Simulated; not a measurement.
Born–Oppenheimer molecular dynamics of FH7Si2 (10 atoms, charge 0, multiplicity 1). It starts at the highest image of a converged band. Of that band: Neighbouring images differ by up to 2.0 eV, so the band resolves the path poorly. A vibrational analysis at the climbing image gives one clearly imaginary mode, 1371i cm⁻¹: a first-order saddle point.

These are results of RKS B3LYP-D4/6-31G*, not measurements.

```yaml
ensemble: NVE (velocity Verlet)
time_step: 0.5 fs
steps_asked: 200
starting_velocities_drawn_for: 100 K
seed: 4506
```

First frame:

```xyz
10
Properties=species:S:1:pos:R:3
Si -0.353 0.029 -0.003
Si 0.006 -0.015 2.594
H -1.117 -0.118 3.568
H 0.895 -1.190 2.747
H 0.726 1.262 2.812
F 1.288 0.142 0.132
H -0.682 1.357 -0.557
H -0.494 -1.300 -0.627
H -1.995 -0.096 0.339
H -1.285 -0.071 1.294
```

Q: How far do the bonds stretch over the last three quarters of this one trajectory? (Pairs bonded in most of those frames.)

A: 
```
   bond  mean (Å)  spread (Å)  shortest  longest
Si1–Si2     2.411       0.196      2.13     2.69
 Si1–F6     1.639       0.052      1.55     1.71
 Si1–H7     1.495       0.017      1.47     1.53
 Si1–H8     1.494       0.015      1.46     1.52
 Si2–H3     1.494       0.028      1.45     1.54
 Si2–H4     1.489       0.008      1.48     1.50
 Si2–H5     1.489       0.024      1.45     1.52
 H9–H10     0.752       0.051      0.68     0.82
```

Mean temperature of the second half: 2039 K. The conserved energy stayed within 0.32 meV per atom of its start (net change 0.05 meV per atom), so the integration is sound. The kinetic energy rose, since the run started high on the potential surface and went downhill. It ends in pieces (FH5Si2 + H2), so much of that is their flight and rotation, not heat. A run of 0.1 ps of so small a system gives no equilibrium averages. The orbitals stay closed-shell, which can raise the energy where a bond breaks towards radicals; this wasn't checked here.

Time of the run: 10 min on 1 thread of Intel(R) Xeon(R) Platinum 8259CL CPU @ 2.50GHz (Skylake/Cascade Lake), on a shared host, peak memory 0.16 GiB.
